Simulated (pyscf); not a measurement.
A first-order saddle from PySCF, ωB97X-D3(BJ)/def2-SVP:

```xyz
13

F     -1.7416    -2.4571     0.3127
C     -1.8473    -1.3294    -0.3996
F     -1.2579    -1.5413    -1.5839
O     -2.8653    -0.6325    -0.3240
Si    -1.5366     0.7294     0.6204
O     -0.1436     1.3598     1.2780
Si     1.2820     2.1060     0.8451
H     -0.7860    -0.6554     0.1958
H     -2.4036     0.5251     1.7882
H     -1.8093     1.5623    -0.5658
H      1.4125     3.3814     1.5991
H      2.4250     1.2100     1.1700
H      1.2748     2.3894    -0.6209
```
Charge 0, spin multiplicity 1.

Surface: singlet, charge 0. Lowest wavenumbers (cm⁻¹): 467i, 23, 42, 64, 89.

Task: Name the species on either side of this saddle.

Result: F–CH(F)–O–SiH₂–O–SiH₃ <-> O=C(F)–F + disiloxane (H₃Si–O–SiH₃), an elimination read from left to right: C–H, O–Si broken and H–Si formed. At ωB97M-D3(BJ)/def2-TZVP it lies +2.92 eV from the left side (each side as separated species at their lowest minima found). One saddle was located; it need not be the lowest between these sides.
